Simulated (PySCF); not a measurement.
# BH2Cl (SMILES BCl): B3LYP/def2-TZVPD

Aim: the vertical singlet–triplet gap of BH2Cl at B3LYP/def2-TZVPD, from 2 runs. The job is set up through a Python script.

Program for the calculation: PySCF 2.14.0.

## Step 1: The structure to begin with

BH2Cl: 4 atoms, total charge 0, spin state singlet. SMILES: `BCl`. The coordinates come from a PBE0-D4/def2-TZVP relaxation.

Bond lengths: B1–Cl2 1.733 Å, B1–H3 1.190 Å, B1–H4 1.190 Å. Angles: Cl2–B1–H3 118.1°, Cl2–B1–H4 118.1°, H3–B1–H4 123.7°.

## Step 2: The energy at B3LYP/def2-TZVPD

geometry.xyz reads:

```xyz
4
BClH2
B     -0.116700     0.021700    -0.075300
Cl     1.365000    -0.395300     0.721200
H     -1.106200    -0.559500     0.240400
H     -0.086600     0.872800    -0.906600
```

run.py reads:

```python
from pyscf import gto, dft

system = gto.M(
    atom='geometry.xyz',
    basis='def2-tzvpd',
    verbose=3,
    max_memory=1860,
)

ks = dft.RKS(system, xc='b3lyp')
ks.grids.level = 4
ks.conv_tol = 1e-10
ks.kernel()
if not ks.converged:
    ks = ks.newton().run(ks.mo_coeff, ks.mo_occ)

e_final = ks.e_tot
print('E = %.10f Eh' % e_final)
```

Launch:

```console
$ OMP_NUM_THREADS=1 python run.py
```

What it wrote:

```text
converged SCF energy = -486.311283245789
E = -486.3112832458 Eh
```

Run time: 6.9 s. Hardware: 1 thread of Arm Neoverse V1, shared host; peak memory 0.48 GiB.

## Step 3: The triplet

calc.py reads:

```python
from pyscf import gto, dft

mol = gto.M(
    atom='''
B   -0.116700   0.021700  -0.075300
Cl   1.365000  -0.395300   0.721200
H   -1.106200  -0.559500   0.240400
H   -0.086600   0.872800  -0.906600
''',
    max_memory=1860,
    verbose=4,
    spin=2,
    charge=0,
    basis='def2-tzvpd',
)

mf = dft.UKS(mol, xc='b3lyp')
mf.grids.level = 4
mf.conv_tol = 1e-10
mf.kernel()
if not mf.converged:
    mf = mf.newton().run(mf.mo_coeff, mf.mo_occ)

etot = mf.e_tot
print('E(%s) = %.9f' % ('B3LYP', etot))
```

Launch:

```console
$ OMP_NUM_THREADS=1 python calc.py
```

What it wrote:

```text
PySCF version 2.14.0

[INPUT] num. atoms = 4
[INPUT] num. electrons = 24
[INPUT] charge = 0
[INPUT] spin (= nelec alpha-beta = 2S) = 2
[INPUT] symmetry False subgroup None
[INPUT] Mole.unit = angstrom
[INPUT] Symbol           X                Y                Z      unit          X                Y                Z       unit  Magmom
[INPUT]  1 B     -0.116700000000   0.021700000000  -0.075300000000 AA   -0.220531038737   0.041007056903  -0.142296377180 Bohr   0.0
[INPUT]  2 Cl     1.365000000000  -0.395300000000   0.721200000000 AA    2.579476160031  -0.747008737041   1.362870481036 Bohr   0.0
[INPUT]  3 H     -1.106200000000  -0.559500000000   0.240400000000 AA   -2.090415038994  -1.057301766694   0.454290160345 Bohr   0.0
[INPUT]  4 H     -0.086600000000   0.872800000000  -0.906600000000 AA   -0.163650282387   1.649352961520  -1.713225704531 Bohr   0.0

[... 41 lines left out ...]
[... the frontier-level lines of each cycle are left out ...]
[... 5 lines left out ...]
[... 5 lines left out ...]
[... 5 lines left out ...]
[... 5 lines left out ...]
[... 5 lines left out ...]
[... 5 lines left out ...]
[... 5 lines left out ...]

cycle= 8 E= -486.142456238784  delta_E= -1.69e-08  |g|= 3.31e-05  |ddm|= 0.00021


cycle= 9 E= -486.142456239747  delta_E= -9.63e-10  |g|= 3.41e-06  |ddm|= 4.63e-05


cycle= 10 E= -486.142456239763  delta_E= -1.59e-11  |g|= 2.3e-06  |ddm|= 7.92e-06


Extra cycle  E= -486.14245623976  delta_E= 2.73e-12  |g|= 3.87e-06  |ddm|= 4.72e-06
converged SCF energy = -486.14245623976  <S^2> = 2.0054441  2S+1 = 3.0036272
E(B3LYP) = -486.142456240
```

It took 14 s on 1 thread of Arm Neoverse V1, shared host; peak memory 0.49 GiB.

## Step 4: Summary of results

At B3LYP/def2-TZVPD:

| quantity | value |
| --- | --- |
| singlet: total energy | -486.31128 Eh |
| singlet: dipole moment | 0.57 D |
| singlet: HOMO energy | -8.45 eV |
| singlet: LUMO energy | -2.09 eV |
| singlet: HOMO–LUMO gap | 6.36 eV |
| triplet: total energy | -486.14246 Eh |
| triplet: dipole moment | 0.73 D |
| triplet: HOMO energy (highest over α and β) | -4.12 eV |
| triplet: ⟨S²⟩ | 2.005 |
| vertical energy of the triplet above the singlet | 4.594 eV |

At this shape the triplet lies 4.59 eV (106 kcal/mol) above the singlet.
